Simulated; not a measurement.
Input file for the program: R-r2SCAN/def2-TZVPPD on CH4O (SMILES CO) with ghost functions, monomers drawn apart or pushed together. Files ending in .json are basis or fitting sets from the Basis Set Exchange.

Input:
```yaml
crystal:
  periodic: [false, false, false]
  atoms:
    - {symbol: C, position_ang: [0.17846097, 0.06404304, 5.22029836]}
    - {symbol: O, position_ang: [-0.97323532, -0.00542091, 4.40906248]}
    - {symbol: H, position_ang: [0.83509772, -0.80764168, 5.09419529]}
    - {symbol: H, position_ang: [-0.14737283, 0.08954035, 6.26108700]}
    - {symbol: H, position_ang: [0.77245152, 0.96861391, 5.03105080]}
    - {symbol: H, position_ang: [-0.68922136, -0.02795257, 3.47503376]}
basis:
  gaussian:
    orbitals: def2-TZVPPD.json
    ghost_atoms:
      - {symbol: N, position_ang: [0.02239654, -0.12360419, 0.07607623]}
      - {symbol: H, position_ang: [-0.34487830, -0.95889678, -0.36566199]}
      - {symbol: H, position_ang: [-0.35936962, 0.67723099, -0.41445862]}
      - {symbol: H, position_ang: [1.02652710, -0.11891398, -0.06257785]}
hamiltonian:
  xc: {name: r2SCAN}
scf: {lower_state_search: off}
```

Output:

```
WARN dft: RAYON_NUM_THREADS=1 ignored (pool sized by the plan → 1); use --threads N
Functional definition: r2SCAN
these checks for a lower state are left out or cut short: stability, starts, cluster_reference, orbital_swaps, neighbouring_geometries, increment
integrals: 0.09 GiB planned
927 factors; their error is unknown
mean field: 0.86 GiB planned
mean field evaluation 1: about -3142.7246 eV, gradient 5.5e1 eV
mean field evaluation 2: about -3133.2897 eV, gradient 8.9e1 eV
mean field evaluation 4: about -3148.5296 eV, gradient 4.4e0 eV
mean field evaluation 8: about -3148.5699 eV, gradient 2.7e-2 eV
mean field evaluation 16: about -3148.5487 eV, gradient 1.1e-5 eV
mean field -3148.54870457 eV, -115.7070307301 hartree, gradient 2.5e-6 eV, S^2 0.000000; 0 other end points of the search recorded, 0 dependent functions left out
reference -3148.54871735 eV, -115.7070311996 hartree; 9, 9 occupied and 224, 224 virtual orbitals, 927 factors
Total energy: -3148.54871735 eV, -115.7070311996 hartree
Checks for a lower state left out: stability, starts, cluster_reference, orbital_swaps, neighbouring_geometries, increment
```

Self-consistency was reached.

Cost: around 3 core-seconds (rough).
